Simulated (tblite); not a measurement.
C2H7N, charge -1, doublet, at the geometry of the source list (a state made from the parent by changing its charge; the spin is typed, not shown lowest); GFN1-xTB in tblite 0.6.0.

Input for tblite:
```
$ tblite run mol.xyz --method gfn1 --charge -1 --spin 1 --guess eeq --json tblite.json --no-restart

# file mol.xyz
10

C      1.04930000     0.47290000    -0.01710000
C     -0.08340000    -0.53590000    -0.15270000
N     -1.36590000     0.14560000    -0.05470000
H      2.01030000    -0.01720000    -0.14770000
H      0.93970000     1.24960000    -0.76830000
H      1.02580000     0.93820000     0.96610000
H      0.04450000    -1.33070000     0.60370000
H     -0.04180000    -1.00560000    -1.13970000
H     -2.12890000    -0.51750000    -0.13890000
H     -1.44980000     0.60060000     0.84920000
```

Question: What does tblite print? Leave out banner, timings and long lists.

Answer: 
```
xTB calculator
 | screened Coulomb repulsion
 | Coulomb electrostatics
 |  * isotropic Klopman-Ohno-Mataga-Nishimoto electrostatics
 |  * onsite third-order electrostatics
 | DFT-D3(BJ) dispersion correction

halogen bonding energy    0.0000000000000E+00 Eh
repulsion energy          1.4050143679176E-01 Eh
dispersion energy        -2.1992420825573E-03 Eh
number of electrons       2.1000000000000E+01 e
integral cutoff           1.9731147476801E+01 bohr

------------------------------------------------------------
  cycle        total energy    energy error   density error
------------------------------------------------------------
      1     -11.13523084782  -1.1273533E+01   4.9905805E-01
      2     -11.13482488733   4.0596048E-04   3.2846567E-01
      3     -11.13501689583  -1.9200849E-04   1.8188943E-01
      4     -11.17397103386  -3.8954138E-02   9.2206587E-02
      5     -11.14163949245   3.2331541E-02   1.2930570E-01
      6     -11.16253777990  -2.0898287E-02   1.0605699E-01
      7     -11.18751218881  -2.4974409E-02   6.2904932E-02
      8     -11.18981850441  -2.3063156E-03   5.8886316E-02
      9     -11.21032459553  -2.0506091E-02   1.2208843E-02
     10     -11.20862370230   1.7008932E-03   2.0056079E-02
     11     -11.21069680234  -2.0731000E-03   5.2062900E-03
     12     -11.21058299780   1.1380455E-04   7.4024961E-03
     13     -11.21046116470   1.2183310E-04   7.5704814E-03
     14     -11.21075563145  -2.9446675E-04   2.7247482E-03
     15     -11.21079661809  -4.0986642E-05   4.4340466E-04
     16     -11.21079714166  -5.2357055E-07   2.0911852E-04
     17     -11.21079712543   1.6226977E-08   1.8159064E-04
     18     -11.21079725933  -1.3389601E-07   9.8884676E-05
     19     -11.21079730838  -4.9050527E-08   3.6152949E-06
------------------------------------------------------------

electronic energy        -1.1349099503088E+01 Eh
total energy             -1.1210797308379E+01 Eh

Post processing:
 | Mayer-Wiberg bond orders

[Info] JSON dump of results written to 'tblite.json'
```
